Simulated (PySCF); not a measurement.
Geometries of 6 isomers of C3H5ClO, from PySCF, PBE0-D3(BJ)/def2-SVP geometry optimisation, gas phase. One conformer each, no zero-point energy, no frequencies.

Problem. Which is lowest in electronic energy at this level?
A.
```xyz
10
angstrom
C      1.864   -0.183    0.357
C      0.717    0.265   -0.153
Cl     0.467    1.979   -0.434
O     -0.273   -0.534   -0.552
C     -1.590   -0.229   -0.143
H      1.976   -1.254    0.529
H      2.685    0.498    0.575
H     -2.235   -1.005   -0.572
H     -1.677   -0.245    0.956
H     -1.904    0.758   -0.518
```
B.
```xyz
10
angstrom
O      1.856    0.950    0.070
C      1.438   -0.114   -0.301
C     -0.002   -0.532   -0.214
C     -0.885    0.537    0.387
Cl    -2.583   -0.008    0.470
H      2.124   -0.880   -0.748
H     -0.344   -0.809   -1.227
H     -0.055   -1.468    0.371
H     -0.858    1.457   -0.210
H     -0.565    0.790    1.406
```
C.
```xyz
10
angstrom
Cl    -1.740    2.052   -1.236
C     -0.898    1.081   -0.015
C      0.546    0.668   -0.315
O      0.233   -0.703   -0.091
C     -1.162   -0.427   -0.008
H     -1.041    1.577    0.953
H      0.853    0.876   -1.355
H      1.317    1.047    0.376
H     -1.724   -0.776   -0.893
H     -1.625   -0.838    0.904
```
D.
```xyz
10
angstrom
C     -0.922    0.400   -0.302
O     -0.081    0.062    0.767
C      1.178   -0.290    0.481
C      1.740   -0.355   -0.735
Cl     3.391   -0.830   -0.925
H     -1.900    0.655    0.125
H     -0.532    1.271   -0.860
H     -1.041   -0.445   -1.003
H      1.748   -0.535    1.381
H      1.229   -0.124   -1.669
```
E.
```xyz
10
angstrom
C      1.552   -0.208    0.158
C      0.356    0.373    0.207
Cl     0.136    1.878    1.070
C     -0.911   -0.105   -0.443
O     -1.979   -0.226    0.444
H      2.430    0.233    0.633
H      1.666   -1.156   -0.373
H     -0.723   -1.097   -0.880
H     -1.143    0.584   -1.283
H     -2.061    0.616    0.910
```
F.
```xyz
10
angstrom
C     -1.448   -0.013   -0.321
O     -0.387   -0.890   -0.013
C      0.789   -0.429    0.408
C      1.275    0.799    0.647
Cl     0.488    2.333    0.477
H     -2.283   -0.647   -0.643
H     -1.178    0.678   -1.134
H     -1.753    0.576    0.558
H      1.481   -1.259    0.589
H      2.304    0.881    0.997
```

Solution. B. That is `O=CCCCl` (3-chloropropanal), 14.1 kcal/mol below the next.

| SMILES | atoms numbered as above | E (Eh) | relative (kcal/mol) | relative (kJ/mol) | dipole (D) |
| --- | --- | --- | --- | --- | --- |
| O=CCCCl | [O:1]=[CH:2][CH2:3][CH2:4][Cl:5] | -652.08739 | 0.0 | 0.0 | 1.85 |
| C=C(Cl)CO | [CH2:1]=[C:2]([Cl:3])[CH2:4][OH:5] | -652.06485 | 14.1 | 59.2 | 1.33 |
| C=C(Cl)OC | [CH2:1]=[C:2]([Cl:3])[O:4][CH3:5] | -652.05717 | 19.0 | 79.4 | 1.43 |
| CO/C=C/Cl | [CH3:1][O:2]/[CH:3]=[CH:4]/[Cl:5] | -652.05471 | 20.5 | 85.8 | 2.18 |
| ClC1COC1 | [Cl:1][CH:2]1[CH2:3][O:4][CH2:5]1 | -652.05403 | 20.9 | 87.6 | 1.19 |
| CO/C=C\Cl | [CH3:1][O:2]/[CH:3]=[CH:4]\[Cl:5] | -652.05216 | 22.1 | 92.5 | 0.65 |

As drawn, the lowest has a C=O bond, which the highest lacks; the highest has a C=C bond outside aromatic rings, which the lowest lacks.

Cost: 6 timed runs behind this (PBE0-D3(BJ)/def2-SVP geometry optimisation; inputs of 10 atoms) took 11 to 48 s of wall time each (median 16 s), on one thread of Intel Xeon Platinum 8259CL (where recorded). Some hosts were shared, so the times are rough.
